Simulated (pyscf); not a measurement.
Four-centre exchange: InH₃ (SMILES [InH3]) + HCl (SMILES Cl) → InH₃ (SMILES [InH3]) + HCl (SMILES Cl)

Gas phase, singlet surface, charge 0. Bonds broken: In1–H6, H2–Cl5. Bonds formed: In1–H2, Cl5–H6. Structures and frequencies: ωB97X-D3(BJ)/def2-SVP in PySCF. MP2 and CC: frozen core, UHF for open shells. ΔMP2 is the change of the MP2 total energy from the triple- to the quadruple-zeta basis.

Transition state (Å):

```xyz
6

In    -0.3000     1.2489     0.2433
H      1.0292    -0.1876    -1.8514
H      0.8656     2.3158     0.8561
H     -1.9522     1.1206    -0.1124
Cl     0.7874    -0.8483    -0.3330
H      0.4543    -1.3330     1.2332
```

One imaginary mode, 1128i cm⁻¹; descent along it reached the two sides named, in the forms told below.

| bond | change | reactant side (Å) | saddle | product side |
|---|---|---|---|---|
| In1–H6 | breaks | 1.727 | 2.9 | 3.3 |
| H2–Cl5 | breaks | 1.287 | 1.673 | 3.5 |
| In1–H2 | forms | 3.3 | 2.9 | 1.727 |
| Cl5–H6 | forms | 3.5 | 1.673 | 1.287 |

Electronic energies relative to the separated reactants (kcal/mol):

| level | barrier | reaction energy | reverse barrier |
|---|---|---|---|
| ωB97X-D3(BJ)/def2-TZVP | 77.9 | 0.0 | 77.9 |
| PBE/def2-TZVP | 63.1 | 0.0 | 63.1 |
| r²SCAN/def2-TZVP | 67.5 | 0.0 | 67.5 |
| B3LYP-D3(BJ)/def2-TZVP | 70.1 | 0.0 | 70.1 |
| PBE0-D3(BJ)/def2-TZVP | 70.8 | 0.0 | 70.8 |
| M06-2X/def2-TZVP | 74.1 | 0.0 | 74.1 |
| ωB97M-D3(BJ)/def2-TZVP | 79.2 | 0.0 | 79.2 |
| HF/def2-TZVP | 99.3 | 0.0 | 99.3 |
| MP2/def2-QZVPP | 75.2 | 0.0 | 75.2 |
| CCSD/def2-TZVPP | 80.5 | 0.0 | 80.5 |
| CCSD(T)/def2-TZVPP | 75.9 | 0.0 | 75.9 |
| CCSD(T)/def2-TZVPP + ΔMP2(QZVPP) | 73.1 | 0.0 | 73.1 |

With CCSD(T)/def2-TZVPP + ΔMP2(QZVPP) energies and thermal terms (ideal gas, 1 atm, RRHO with modes under 100 cm⁻¹ raised to 100, one conformer, R ln 2 for rigid chiral ones), in kcal/mol:

| T (K) | ΔH‡ | ΔG‡ | ΔH | ΔG |
|---|---|---|---|---|
| 298 | 71.3 | 79.9 | 0.0 | 0.0 |
| 600 | 71.4 | 88.6 | 0.0 | 0.0 |
| 900 | 72.0 | 97.1 | 0.0 | 0.0 |
| 1200 | 72.6 | 105.3 | 0.0 | 0.0 |

On the reactant side the descent ends in an adduct with a Cl–In contact, 7.2 kcal/mol under the separated species and 85.1 kcal/mol under the saddle at ωB97X-D3(BJ)/def2-TZVP. On the product side the descent ends in an adduct with a Cl–In contact, 7.2 kcal/mol under the separated species and 85.1 kcal/mol under the saddle at ωB97X-D3(BJ)/def2-TZVP. The same reactants have a lower exit, to Cl–InH₂ + H₂ (barrier +3.4 kcal/mol at ωB97M-D3(BJ), against +79.2 kcal/mol here). This is the saddle that the search found; another between the same sides may lie lower. The CCSD(T) − MP2 part came from the unnamed code, without density fitting, on the same reference. The frozen core leaves the outer d or s,p core shells of the metals and heavy elements correlated in the MP2 and CC values, and def2-TZVPP describes them poorly, which can shift differences by a few kcal/mol. Elements past Kr carry the def2 core potentials, without spin-orbit coupling.
